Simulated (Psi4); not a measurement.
# DSD-PBEP86/def2-TZVPP (density fitting for correlation) run of BNH4 (SMILES BN)

Aim: the energy change on altering one bond length of BNH4 at DSD-PBEP86/def2-TZVPP (density fitting for correlation), from 2 runs. 

The calculation is run with Psi4 1.11.

2 further runs of the same task are left out: 2 set aside as unsound or not needed.

### Step 1. Starting point

BNH4: 6 atoms, total charge 0, spin state singlet. SMILES: `BN`. Geometry: relaxed at PBE0-D4/def2-TZVP.

Bond lengths: B1–N2 1.385 Å, B1–H3 1.197 Å, B1–H4 1.197 Å, N2–H5 1.006 Å, N2–H6 1.006 Å. Angles: B1–N2–H5 123.2°, B1–N2–H6 123.2°, N2–B1–H3 119.0°, N2–B1–H4 119.0°, H5–N2–H6 113.5°, H3–B1–H4 122.0°.

### Step 2. A single-point energy at DSD-PBEP86/def2-TZVPP (density fitting for correlation)

Input file input.dat:

```
memory 1.6 GB

molecule {
  0 1
  B     -0.128200    -0.679600    -0.025600
  N      0.146100     0.677400     0.010800
  H      0.225800    -1.368000     0.887500
  H     -0.712000    -1.128700    -0.969200
  H     -0.121600     1.313700    -0.720800
  H      0.632000     1.121400     0.771300
  symmetry c1
}

set puream true
set e_convergence 1e-09
set d_convergence 1e-08
set scf_type pk
set dft_radial_points 99
set dft_spherical_points 590
set num_frozen_docc 2

energy("dsd-pbep86/def2-TZVPP")
```

Command:

```console
psi4 -i input.dat -o output.dat -n 1
```

output.dat (excerpt; [...] marks lines left out):

```text
[...]
  Running in c1 symmetry.
[...]
  Nuclear repulsion =   32.316093047941223
[...]
  Multiplicity = 1
[...]
  Nalpha       = 8
  Nbeta        = 8
[...]
    Number of basis functions: 118
[...]
   @RKS iter   1:   -81.62380031289551   -6.34196e-01   4.41882e-03 ADIIS/DIIS
[...]
   @RKS iter  10:   -81.74227771463907   -2.51532e-12   1.86445e-09 DIIS
[...]
    Orbital Energies [Eh]
    ---------------------
    Doubly Occupied:
       1A    -15.122994     2A     -7.279058     3A     -1.066365
       4A     -0.656053     5A     -0.630945     6A     -0.501560
       7A     -0.415707     8A     -0.398291
[...]
  @RKS Final Energy:   -81.74227771463907
   => Energetics <=
    Nuclear Repulsion Energy =             32.3160930479412229
    One-Electron Energy =                -173.4288285741942275
    Two-Electron Energy =                  62.9296591885409953
    DFT Exchange-Correlation Energy =      -3.5592013769270583
    Empirical Dispersion Energy =           0.0000000000000000
    VV10 Nonlocal Energy =                  0.0000000000000000
    Total Energy =                        -81.7422777146390729
[...]
 Multipole Moments:
 ------------------------------------------------------------------------------------
     Multipole            Electronic (a.u.)      Nuclear  (a.u.)        Total (a.u.)
 ------------------------------------------------------------------------------------
 L = 1.  Multiply by 2.5417464519 to convert [e a0] to [Debye]
 Dipole X            :          0.0597928            0.0811556            0.1409484
 Dipole Y            :          0.2962319            0.4016450            0.6978769
 Dipole Z            :          0.0079716            0.0107185            0.0186901
 Magnitude           :                                                    0.7122134
[...]
```

Wall time 16 s (1 thread of AMD EPYC 9R45 (Zen 5), shared host); peak memory 0.7 GiB.

### Step 3. The distorted shape

Input file bh4n.xyz:

```xyz
6
BH4N
B     -0.169352    -0.883187    -0.031061
N      0.146100     0.677400     0.010800
H      0.184648    -1.571587     0.882039
H     -0.753152    -1.332287    -0.974661
H     -0.121600     1.313700    -0.720800
H      0.632000     1.121400     0.771300
```

Input file bh4n.py:

```python
import psi4

psi4.set_memory(1600000000)
psi4.set_num_threads(1)
psi4.core.set_output_file('psi4.out', False)

with open('bh4n.xyz') as f:
    atoms = ''.join(f.readlines()[2:])
geom = psi4.geometry('0 1\n' + atoms + 'symmetry c1')

psi4.set_options({
    'basis': 'def2-TZVPP',
    'puream': True,
    'e_convergence': 1e-09,
    'd_convergence': 1e-08,
    'scf_type': 'pk',
    'dft_radial_points': 99,
    'dft_spherical_points': 590,
    'num_frozen_docc': 2,
})

e = psi4.energy("dsd-pbep86")
print(f'total energy {e:.8f} hartree = {e * 27.211386:.5f} eV')
```

Command:

```console
python bh4n.py
```

psi4.out (excerpt; [...] marks lines left out):

```text
[...]
  Running in c1 symmetry.
[...]
  Nuclear repulsion =   30.057889293365918
[...]
  Multiplicity = 1
[...]
  Nalpha       = 8
  Nbeta        = 8
[...]
    Number of basis functions: 118
[...]
   @RKS iter   1:   -81.61306933823117   -8.27029e-01   4.15301e-03 DIIS/ADIIS
[...]
   @RKS iter  10:   -81.71686212957357   -6.57963e-12   1.92767e-09 DIIS
[...]
    Orbital Energies [Eh]
    ---------------------
    Doubly Occupied:
       1A    -15.119386     2A     -7.323200     3A     -1.027332
       4A     -0.635857     5A     -0.605108     6A     -0.491083
       7A     -0.439037     8A     -0.364170
[...]
  @RKS Final Energy:   -81.71686212957357
   => Energetics <=
    Nuclear Repulsion Energy =             30.0578892933659176
    One-Electron Energy =                -169.0101319457531304
    Two-Electron Energy =                  60.7697715757873596
    DFT Exchange-Correlation Energy =      -3.5343910529737177
    Empirical Dispersion Energy =           0.0000000000000000
    VV10 Nonlocal Energy =                  0.0000000000000000
    Total Energy =                        -81.7168621295735704
[...]
 Multipole Moments:
 ------------------------------------------------------------------------------------
     Multipole            Electronic (a.u.)      Nuclear  (a.u.)        Total (a.u.)
 ------------------------------------------------------------------------------------
 L = 1.  Multiply by 2.5417464519 to convert [e a0] to [Debye]
 Dipole X            :         -0.0190514            0.0947938            0.0757424
 Dipole Y            :         -0.0938461            0.4691158            0.3752697
 Dipole Z            :         -0.0024875            0.0125283            0.0100408
 Magnitude           :                                                    0.3829688
[...]
```

On the terminal:

```text
total energy -81.89257870 hartree = -2228.41057 eV
```

Wall time 15 s (1 thread of AMD EPYC 9R45 (Zen 5), shared host); peak memory 0.71 GiB.

### Step 4. What came out

Level: DSD-PBEP86/def2-TZVPP (density fitting for correlation), 2 core orbitals frozen.

| quantity | value |
| --- | --- |
| first shape: total energy | -81.91592 Eh |
| first shape: HOMO energy (SCF part's orbitals) | -10.84 eV |
| first shape: LUMO energy (SCF part's orbitals) | 2.16 eV |
| first shape: HOMO–LUMO gap (SCF part's orbitals) | 13.00 eV |
| distorted shape: total energy | -81.89258 Eh |
| distorted shape: HOMO energy (SCF part's orbitals) | -9.91 eV |
| distorted shape: LUMO energy (SCF part's orbitals) | 1.47 eV |
| distorted shape: HOMO–LUMO gap (SCF part's orbitals) | 11.38 eV |
| energy change with the B1–N2 bond stretched from 1.385 to 1.593 Å | 0.635 eV |

With the B1–N2 bond stretched from 1.385 to 1.593 Å the energy rises by 0.64 eV (61.3 kJ/mol). The first shape isn't relaxed at this level, so the change isn't measured from a minimum.
